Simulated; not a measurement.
H2Ge–OH, doublet: stretch scan

Starting geometry (PBE0/def2-TZVP stationary point for this spin, not checked as a minimum):

```xyz
5

Ge   -0.0355   -0.0143    0.3240
O     0.0804    0.1095   -1.4538
H     0.7510   -1.2726    0.7957
H     0.6191    1.2927    0.8260
H    -0.0874   -0.7275   -1.8934
```

From there O2, H5 move together along the line of the two atoms named below, all else staying in place; atoms are numbered as listed. Energies are in kJ/mol, counted from the starting geometry at the same level.

Basis cc-pVDZ. Only valence electrons are correlated (noble-gas cores and the filled d shells of p-block atoms frozen). Prefix R: restricted or restricted open-shell reference; prefix U: unrestricted. No spin–orbit coupling is included, and no scalar relativity.

Unrestricted rows (U) aren't spin-pure: their determinants' ⟨S²⟩ exceeds S(S+1) by up to 0.48, so they mix in states of higher spin. HF rows are the lowest solutions found. Coupled cluster chose its determinant by trial CCSD, here up to 0.21 eV above the lowest Hartree–Fock solution of its kind, and MP2 stands on that determinant too. A value is left out where its run failed or describes another state than the reference as far as symmetry and spin tell, or, spin-broken singlets apart, can't be checked.

Full CI isn't at hand for all of this; UCCSDT(Q) serves as the reference, and is uncertain by about the last step of the cluster series. The frozen core follows each run's orbitals, which can shift R against U totals by a few meV for light atoms and by up to 0.1 eV past Ca.

```json
{"distance Ge1-O2 (Å)": "1.462", "UCCSDT(Q)": "–", "error RHF": "–", "error UMP2": "–", "error RCCSD(T)": "–", "error BCCD(T)": "–", "error UCCSDT": "–", "error RCCSDT(Q)": "–"}
{"distance Ge1-O2 (Å)": "1.604", "UCCSDT(Q)": "72.7", "error RHF": "-11.3", "error UMP2": "-2.3", "error RCCSD(T)": "-0.6", "error BCCD(T)": "-0.6", "error UCCSDT": "-0.3", "error RCCSDT(Q)": "-0.1"}
{"distance Ge1-O2 (Å)": "1.786", "UCCSDT(Q)": "0.0", "error RHF": "0.0", "error UMP2": "0.0", "error RCCSD(T)": "0.0", "error BCCD(T)": "0.0", "error UCCSDT": "0.0", "error RCCSDT(Q)": "0.0"}
{"distance Ge1-O2 (Å)": "1.999", "UCCSDT(Q)": "29.1", "error RHF": "14.2", "error UMP2": "4.1", "error RCCSD(T)": "1.0", "error BCCD(T)": "1.1", "error UCCSDT": "0.5", "error RCCSDT(Q)": "0.2"}
{"distance Ge1-O2 (Å)": "2.166", "UCCSDT(Q)": "82.6", "error RHF": "26.7", "error UMP2": "10.3", "error RCCSD(T)": "2.1", "error BCCD(T)": "2.4", "error UCCSDT": "1.1", "error RCCSDT(Q)": "0.4"}
{"distance Ge1-O2 (Å)": "2.521", "UCCSDT(Q)": "202.5", "error RHF": "–", "error UMP2": "85.4", "error RCCSD(T)": "4.7", "error BCCD(T)": "6.3", "error UCCSDT": "2.6", "error RCCSDT(Q)": "0.0"}
{"distance Ge1-O2 (Å)": "2.921", "UCCSDT(Q)": "–", "error RHF": "–", "error UMP2": "–", "error RCCSD(T)": "–", "error BCCD(T)": "–", "error UCCSDT": "–", "error RCCSDT(Q)": "–"}
{"distance Ge1-O2 (Å)": "3.371", "UCCSDT(Q)": "313.0", "error RHF": "-66.1", "error UMP2": "47.7", "error RCCSD(T)": "-1.0", "error BCCD(T)": "-0.9", "error UCCSDT": "-1.0", "error RCCSDT(Q)": "-0.9"}
{"distance Ge1-O2 (Å)": "3.907", "UCCSDT(Q)": "319.2", "error RHF": "-69.7", "error UMP2": "48.2", "error RCCSD(T)": "-1.7", "error BCCD(T)": "-1.5", "error UCCSDT": "-1.2", "error RCCSDT(Q)": "-0.8"}
{"distance Ge1-O2 (Å)": "4.841", "UCCSDT(Q)": "324.2", "error RHF": "-71.6", "error UMP2": "39.5", "error RCCSD(T)": "-2.4", "error BCCD(T)": "-2.3", "error UCCSDT": "-1.2", "error RCCSDT(Q)": "-1.5"}
{"distance Ge1-O2 (Å)": "6.149", "UCCSDT(Q)": "324.7", "error RHF": "-71.0", "error UMP2": "39.6", "error RCCSD(T)": "-1.7", "error BCCD(T)": "-1.5", "error UCCSDT": "-1.2", "error RCCSDT(Q)": "-0.8"}
```

Errors are those of relative energies. In total energy the starting point itself misses UCCSDT(Q) by: RHF 808.8, UMP2 80.6, RCCSD(T) 4.2, BCCD(T) 4.1, UCCSDT 2.1, RCCSDT(Q) 0.5 kJ/mol.

Spread of the error over the points with a reference, to 6.149 Å (largest less smallest): RCCSDT(Q) 1.8, UCCSDT 3.8, RCCSD(T) 7.2, BCCD(T) 8.6, UMP2 87.7, RHF 98.3 (8 of 9 points) kJ/mol.

Going outwards, the relative energy of RHF first misses by more than 4.2 kJ/mol (1 kcal/mol) at 1.999 Å.

Going outwards, the relative energy of BCCD(T) first misses by more than 4.2 kJ/mol (1 kcal/mol) at 2.521 Å.

Time and hardware: 197 timed runs behind this (inputs of 5 atoms) took 1.2 s to 8.5 min of wall time each (median 7 s), on one thread of Arm Neoverse V1. Among them: PBE/cc-pVDZ (11 runs), 1.4 to 20 s each; PBE0/cc-pVDZ (10 runs), 2.4 to 16 s each; BCCD(T)/cc-pVDZ (11 runs), 2.6 to 28 s each; CCSD(T)/cc-pVDZ (22 runs), 2 to 48 s each; CCSDT(Q)/cc-pVDZ (22 runs), 80 s to 8.5 min each. Launch command: `dft run in.yaml --threads 1 --pin off --events-out ev --progress --plain --max-ram 2393MiB`. Each time covers all that its run computed. The hosts were shared, so the times are rough. The program was a development build.
